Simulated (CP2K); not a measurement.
# [BF2]+ (SMILES F[B+]F) at AM1

Aim: the vertical ionisation energy of [BF2]+ at AM1, from 2 runs. 

The calculation is run with CP2K 2026.2.

10 further runs of the same task are left out: 7 that didn't finish, 3 set aside as unsound or not needed. Runs told in other sessions of the task aren't counted.

## (1) The system as given

The species is [BF2]+ (3 atoms), meant as a singlet with charge +1. SMILES: `F[B+]F`. The coordinates come from a PBE0-D4/def2-TZVP relaxation.

Bond lengths: F1–B2 1.226 Å, B2–F3 1.226 Å. Angles: F1–B2–F3 180.0°.

## (2) A single-point energy at AM1

Contents of molecule.xyz:

```xyz
3

F      0.329710     1.140520     0.307700
B      0.000000     0.000000     0.000000
F     -0.329720    -1.140520    -0.307700
```

Contents of qs.inp:

```
&GLOBAL
 PROJECT qs
 RUN_TYPE ENERGY
 PRINT_LEVEL MEDIUM
&END GLOBAL
&FORCE_EVAL
 METHOD Quickstep
 &DFT
  CHARGE 1
  MULTIPLICITY 1
  &QS
   METHOD AM1
   EPS_DEFAULT 1.0E-10
   &SE
    &COULOMB
     CUTOFF [angstrom] 50
     RC_RANGE [angstrom] 0
    &END COULOMB
    &EXCHANGE
     CUTOFF [angstrom] 50
     RC_RANGE [angstrom] 0
    &END EXCHANGE
   &END SE
  &END QS
  &POISSON
   PERIODIC NONE
   POISSON_SOLVER ANALYTIC
  &END POISSON
  &SCF
   SCF_GUESS ATOMIC
   EPS_SCF 1.0E-07
   MAX_SCF 50
   &OT ON
    MINIMIZER DIIS
    PRECONDITIONER FULL_SINGLE_INVERSE
   &END OT
   &OUTER_SCF
    EPS_SCF 1.0E-07
    MAX_SCF 8
   &END OUTER_SCF
  &END SCF
  &PRINT
   &MOMENTS
    PERIODIC F
    REFERENCE COM
    MAX_MOMENT 1
   &END MOMENTS
   &MO_CUBES
    NLUMO 5
    NHOMO -1
    WRITE_CUBE F
   &END MO_CUBES
   &HIRSHFELD OFF
   &END HIRSHFELD
  &END PRINT
 &END DFT
 &SUBSYS
  &CELL
   ABC [angstrom] 16.7 18.3 16.6
   PERIODIC NONE
  &END CELL
  &TOPOLOGY
   COORD_FILE_NAME molecule.xyz
   COORD_FILE_FORMAT XYZ
   &CENTER_COORDINATES
   &END CENTER_COORDINATES
  &END TOPOLOGY
 &END SUBSYS
&END FORCE_EVAL
```

Started as:

```bash
$ OMP_NUM_THREADS=1 cp2k.psmp qs.inp > qs.out
```

Output, shortened:

```text
CP2K| version string:                                       CP2K version 2026.2
[...]
 GLOBAL| Method name                                                        CP2K
[...]
 GLOBAL| Run type                                                         ENERGY
[...]
                             - Atoms:                                          3
[...]
                             - Spherical basis functions:                     12
[...]
 Number of electrons:                                                         16
[...]
     1 OT DIIS     0.80E-01    0.0     0.65910909       -35.2599540904 -3.53E+01
[...]
    42 OT DIIS     0.80E-01    0.0     0.00000007       -37.9605312263 -1.85E-13
  *** SCF run converged in    42 steps ***
  Core-core repulsion energy [eV]:                            665.82373910293620
  Core Hamiltonian energy [eV]:                             -1682.71166909329759
  Two-electron integral energy [eV]:                          -32.14131321225998
  Electronic energy [eV]:                                   -1698.78232569942770
  Total energy [eV]:                                        -1032.95858659649139
  Atomic reference energy [eV]:                              1035.82123520741993
  Heat of formation [kcal/mol]:                                66.01425044853015
[...]
 SE_DIPOLE| Moment [Debye]         -0.00002258      -0.00000860      -0.00000253
 SE_DIPOLE| Derivative [a.u.]       0.00000000       0.00000000       0.00000000
 *** WARNING in qs_scf_post_se.F:140 :: Printing of MO cube files not ***
 *** implemented for Semi-Empirical method.                           ***
 ENERGY| Total FORCE_EVAL ( QS ) energy [hartree]            -37.960531226257757
[...]
```

It took 0.59 s on 1 thread of Arm Neoverse V1, shared host.

## (3) Doublet [BF2]2+ at the same level

molecule.xyz is that of step 2.

Contents of calc.inp:

```
&GLOBAL
  PROJECT calc
  RUN_TYPE ENERGY
  PRINT_LEVEL MEDIUM
&END GLOBAL

&FORCE_EVAL
  METHOD QUICKSTEP
  &DFT
    CHARGE 2
    MULTIPLICITY 2
    SPIN_POLARIZED T
    &QS
      METHOD AM1
      EPS_DEFAULT 1.0E-10
      &SE
        &COULOMB
          CUTOFF [angstrom] 50
          RC_RANGE [angstrom] 0
        &END COULOMB
        &EXCHANGE
          CUTOFF [angstrom] 50
          RC_RANGE [angstrom] 0
        &END EXCHANGE
      &END SE
    &END QS
    &POISSON
      PERIODIC NONE
      POISSON_SOLVER ANALYTIC
    &END POISSON
    # self-consistent field
    &SCF
      SCF_GUESS ATOMIC
      EPS_SCF 1.0E-07
      MAX_SCF 50
      &OT ON
        MINIMIZER DIIS
        PRECONDITIONER FULL_SINGLE_INVERSE
      &END OT
      &OUTER_SCF
        EPS_SCF 1.0E-07
        MAX_SCF 8
      &END OUTER_SCF
    &END SCF
    # extra output
    &PRINT
      &MOMENTS
        PERIODIC F
        REFERENCE COM
        MAX_MOMENT 1
      &END MOMENTS
      &MO_CUBES
        NLUMO 5
        NHOMO -1
        WRITE_CUBE F
      &END MO_CUBES
      &HIRSHFELD OFF
      &END HIRSHFELD
    &END PRINT
  &END DFT
  # structure
  &SUBSYS
    # vacuum box
    &CELL
      ABC [angstrom] 16.7 18.3 16.6
      PERIODIC NONE
    &END CELL
    &TOPOLOGY
      COORD_FILE_NAME molecule.xyz
      COORD_FILE_FORMAT XYZ
      &CENTER_COORDINATES
      &END CENTER_COORDINATES
    &END TOPOLOGY
  &END SUBSYS
&END FORCE_EVAL
```

Started as:

```bash
$ OMP_NUM_THREADS=1 cp2k.psmp -i calc.inp > calc.out 2>&1
```

Output, shortened:

```text
CP2K| version string:                                       CP2K version 2026.2
[...]
 GLOBAL| Method name                                                        CP2K
[...]
 GLOBAL| Run type                                                         ENERGY
[...]
                             - Atoms:                                          3
[...]
                             - Spherical basis functions:                     12
[...]
 Number of electrons:                                                          8
[...]
     1 OT DIIS     0.80E-01    0.0     0.36493130       -34.3686432292 -3.44E+01
[...]
    26 OT DIIS     0.80E-01    0.0     0.00000008       -37.0983453729 -1.10E-12
  *** SCF run converged in    26 steps ***
  Core-core repulsion energy [eV]:                            665.82373910293620
  Core Hamiltonian energy [eV]:                             -1589.32629887253051
  Two-electron integral energy [eV]:                         -171.98951323337161
  Electronic energy [eV]:                                   -1675.32105548921618
  Total energy [eV]:                                        -1009.49731638628009
  Atomic reference energy [eV]:                              1035.82123520741993
  Heat of formation [kcal/mol]:                               607.04403719390552
[...]
 SE_DIPOLE| Moment [Debye]          0.00008407       0.00037550       0.00010220
 SE_DIPOLE| Derivative [a.u.]       0.00000000       0.00000000       0.00000000
 *** WARNING in qs_scf_post_se.F:140 :: Printing of MO cube files not ***
 *** implemented for Semi-Empirical method.                           ***
 ENERGY| Total FORCE_EVAL ( QS ) energy [hartree]            -37.098345372944067
[...]
```

It took 1.3 s on 1 thread of Arm Neoverse V1, shared host.

## (4) Outcome

Level: AM1.

| quantity | value |
| --- | --- |
| singlet [BF2]+: total energy | -37.96053 Eh |
| singlet [BF2]+: heat of formation | 66.0 kcal/mol |
| doublet [BF2]2+: total energy | -37.09835 Eh |
| doublet [BF2]2+: heat of formation | 607.0 kcal/mol |
| vertical ionisation energy (to the doublet dication) | 23.461 eV |

**Reading.** The vertical ionisation energy comes to 23.46 eV (541 kcal/mol).
